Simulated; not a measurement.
The input, for the program:

```yaml
crystal:
  periodic: [false, false, false]
  atoms:
    - {symbol: B, position_ang: [-0.012354, -0.591710, 1.548115]}
    - {symbol: S, position_ang: [-0.013187, 0.388957, 0.086782]}
    - {symbol: O, position_ang: [0.034777, -0.379698, -1.220005]}
basis:
  gaussian: {orbitals: cc-pVDZ}
magnetization: {spin_polarized: true, initial_magnetization: 3}
hamiltonian: {xc: {name: r2SCAN0}}
```

```sh
$ dft run in.yaml --threads 1 --pin off --events-out ev --progress --plain --max-ram 2393MiB
```

The program prints:

```
453 factors; integrals over basis functions are off by at most 1.0e-3 eV
mean field evaluation 1: about -13547.0051 eV, gradient 2.6e1 eV
mean field evaluation 2: about -13528.7621 eV, gradient 6.9e1 eV
mean field evaluation 4: about -13549.9820 eV, gradient 4.2e0 eV
mean field evaluation 8: about -13550.3834 eV, gradient 2.9e-1 eV
mean field evaluation 16: about -13550.3852 eV, gradient 8.4e-4 eV
mean field -13550.38516694 eV, -497.9674701039 hartree, gradient 1.7e-5 eV, S^2 3.770474; 1 other end points of the search recorded, 0 dependent functions left out
reference -13550.38517298 eV, -497.9674703259 hartree; 16, 13 occupied and 30, 33 virtual orbitals, 453 factors
Total energy: -13550.38517298 eV, -497.9674703259 hartree
```

Ran on 1 thread of Intel Xeon, shared host: 8.5 s wall, 0.13 GiB peak host memory.
